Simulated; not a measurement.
An input:

```yaml
crystal:
  lattice:
    - [-1.9947766304, 1.9990040592, 1.6112908902]
    - [1.9990040592, -1.9947766304, 1.6112908902]
    - [1.9938239625, 1.9938239625, -1.6061665363]
  atoms:
    - { symbol: Pa, position: [0.0, 0.0, 0.0] }
hamiltonian:
  xc: lda
  pseudopotentials:
    kind: paw
    paw:
      Pa: "pseudopotentials/Pa.paw"
basis:
  ecutwfc: 420
  fft_grid_basis: typed
kpoints:
  mp_grid: { grid: [20, 20, 18], shift: [0, 0, 0] }
magnetization:
  spin_polarized: false
scf:
  occupations: { method: fermi_dirac, width: 0.1 }
```

Output

```
Warning: the record states the generating functional pbe (its physics header spells it `PBE`), which answers neither for hamiltonian.xc's functional nor for the lda family's — results may be inconsistent (PPs are generated against a specific XC)
band count auto-derived: 16 (N_el = 13.0; filled up to band 7; 11 by the electrons, moments and atoms)
Engine: dft, aarch64-unknown-linux-gnu
Pseudopotentials: kind: paw
Pseudopotential: Pa, paw, valence charge 13, recommended cutoff 420 eV (normal) 
Functional definition: SPW92
  exchange = slater_x
  correlation = pw_c
Crystal: 1 atoms, lattice volume = 25.688 Å³
Basis set: ecut = 420 eV, 521 PW (Γ)
Bands: 16, of which v1, the nominal top of the filled ones, is band 7 counted from 1 (6 counted from 0)
Symmetry: 4 space group operations
Space group: C2/m (ITA 12), of the structure as read, at distance tolerance 3.0e-5 Å
k-points: 1902 of 7200
Non-local potential: Pa, projectors of the file, l = 0: 3, l = 1: 2, l = 2: 2, l = 3: 3
PAW form: soft (Blöchl's): semilocal exchange-correlation on the pseudo side does not see the compensation charge
PAW frozen core: Pa, regenerated for the run's functional, and the local potential with it (the file was generated under x = pbe(κ = 0.804, μ = 0.2195149727645171), c = pbe(β = 0.06672455060314922))
PAW one-centre angular grid: Pa, 590 points (default); XC on 64 Gauss nodes
Initial density: superposition of atomic densities (neutral atoms: chi_scale 0, normalization atom), corrected by the library's trained network
Initial wavefunctions: pseudopotential atomic-orbital guess
Functional: x = slater, c = lda
SCF iter   1: F=—  HF=-13278.809919 eV  |F-HF|=—  |Δ(HF+E_count)|=         —  Δρ=1.22e-2  dr2=1.86e-2  ethr=1.77e-3  ⟨swp⟩=5.7  Hψ=174670  notcnv=0
SCF iter   2: F=—  HF=-13278.808871 eV  |F-HF|=—  |Δ(HF+E_count)|=   1.05e-3  Δρ=7.22e-3  dr2=7.88e-3  ethr=1.43e-4  ⟨swp⟩=1.0  Hψ=45648  notcnv=0
SCF iter   3: F=—  HF=-13278.807869 eV  |F-HF|=—  |Δ(HF+E_count)|=   1.00e-3  Δρ=9.08e-4  dr2=1.96e-4  ethr=6.06e-5  ⟨swp⟩=2.0  Hψ=35369  notcnv=0
SCF iter   4: F=—  HF=-13278.807802 eV  |F-HF|=—  |Δ(HF+E_count)|=   6.70e-5  Δρ=3.46e-4  dr2=2.99e-5  ethr=1.51e-6  ⟨swp⟩=2.4  Hψ=42786  notcnv=0
SCF iter   5: F=—  HF=-13278.807792 eV  |F-HF|=—  |Δ(HF+E_count)|=   1.07e-5  Δρ=2.03e-5  dr2=3.78e-8  ethr=2.30e-7  ⟨swp⟩=2.1  Hψ=40448  notcnv=0
SCF iter   6: F=-13278.807792 eV  HF=-13278.807792 eV  |F-HF|=2.10e-9  |Δ(HF+E_count)|=   2.71e-8  Δρ=4.50e-6  dr2=2.36e-9  ethr=2.91e-10  ⟨swp⟩=1.0  Hψ=85105  notcnv=0
SCF 1 converged in 6 iterations: F = -13278.807792 eV  dr2 = 2.36e-9
SCF converged after 6 iterations
Free energy (F): -13278.807792 eV
Harris-Foulkes:  -13278.807792 eV  (|F-HF|=2.10e-9)
Internal energy: -13278.723900 eV  (E = F + TS)
E sigma→0 (E₀):  -13278.765846 eV
Entropy (-TS):   -0.083892 eV (-83.892 meV/atom)
Fermi energy:    19.174535 eV
--- Per-component energies (eV) ---
  E_band       = 50.553451
  E_kinetic    = 250.585478
  E_local      = -305.466594  (includes V_loc(G=0)·N_el)
  E_nonlocal   = 194.530285
  E_hartree    = 97.891037
  E_xc         = -234.893662
  E_vxc        = -180.175786  (∫ρ·V_xc dr)
  E_paw        = -12092.884939  (= ΣΔE_a)
  E_vpaw       = -104.701307  (= ΣTr[D̂ρ^β])
  E_aug_tail   = 0.000004  (compensation charges beyond the density's cutoff)
  E_ewald      = -1188.757705
  E_core_change = 0.272197  (= ΣΔE_core)
  E_smearing   = -0.083892  (= −TS)
  E_closure    = 0.000000  (closes the sum)
  Σ components = -13278.807792   (vs F -13278.807792, Δ=0.00e0)
```

The run behind this took 13 s of wall time on 4 threads (processor not recorded). The program was a development build.
